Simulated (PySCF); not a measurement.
Molecule: `PBCl`, BClH3P.

Cartesian coordinates in Å; atom numbers follow the order of the lines, from 1:
```xyz
6

P    -0.485   -0.328   -1.032
B     1.299    0.082   -0.564
Cl    2.496   -1.176   -0.349
H    -0.725   -1.462   -0.210
H    -1.155    0.653   -0.251
H     1.679    1.225   -0.539
```

Spin–spin couplings on one PBE0-D3(BJ)/def2-SVP geometry, PySCF 2.14.0 with density-fitted response routines, gas phase, non-relativistic, equivalent pairs averaged; isotopes ³¹P, ¹H, ¹¹B; functional B3LYP.

How do the couplings (Hz) change with the basis set? Times are CPU seconds on shared hosts with different chips, so compare them loosely. Far from the basis limit: pcJ-0, 6-31G*, def2-TZVP, cc-pVTZ.

Results:


```tsv
basis set	functions	¹J(P1,H4)	¹J(B2,H6)	¹J(P1,B2)	²J(P1,H6)	²J(H4,H5)	²J(B2,H4)	³J(H4,H6)	core-s
pcJ-0	56	201.2	156.8	3.5	16.7	-5.3	-3.0	4.5	2.6
6-31G*	56	230.4	177.4	57.3	21.8	-5.6	-1.4	3.5	2.8
pcJ-1	119	234.4	170.3	46.1	30.9	-3.2	-2.6	4.5	5.9
def2-TZVP	123	191.2	161.4	49.1	29.6	-2.2	-2.8	3.8	7.3
cc-pVTZ	140	166.3	173.5	37.6	31.4	-2.4	-2.9	3.8	8.4
pcJ-2	231	228.6	170.8	39.0	31.7	-2.7	-2.8	4.7	19
aug-cc-pVTZ-J	242	226.8	172.3	36.4	32.2	-2.6	-2.8	4.8	19
```

The Fermi-contact term samples the wavefunction at the nucleus, which is why sets with added tight s functions (names with J) are made for couplings.

Hardware for the timed runs behind this: one thread of Arm Neoverse V1 (where recorded). Some machines were shared with other jobs.
